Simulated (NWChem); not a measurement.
acetone (C₃H₆O); SMILES CC(C)=O

```xyz
10

C     -1.2846     0.0001    -0.6107
C      0.0000     0.0000     0.1850
C      1.2846    -0.0001    -0.6107
O      0.0000     0.0000     1.3921
H     -1.3304    -0.8831    -1.2679
H     -1.3333     0.8859    -1.2640
H     -2.1428    -0.0033     0.0728
H      2.1428     0.0033     0.0728
H      1.3333    -0.8859    -1.2640
H      1.3304     0.8831    -1.2679
```
Atoms are numbered in this order, from 1.

All runs: NWChem. Medium grid unless said otherwise, to which SCAN and Minnesota functionals are sensitive. The geometry was optimised at PBE0/def2-SVP.

For level r2SCAN/def2-SVP:

```
Quantity                     Result
---------------------------  ------
highest occupied level (eV)   -5.76
orbital gap (eV)               4.64
```

### Question
What are these values for level B3LYP/def2-SVP?

### Answer
- highest occupied level (eV) = -6.79
- orbital gap (eV) = 6.38
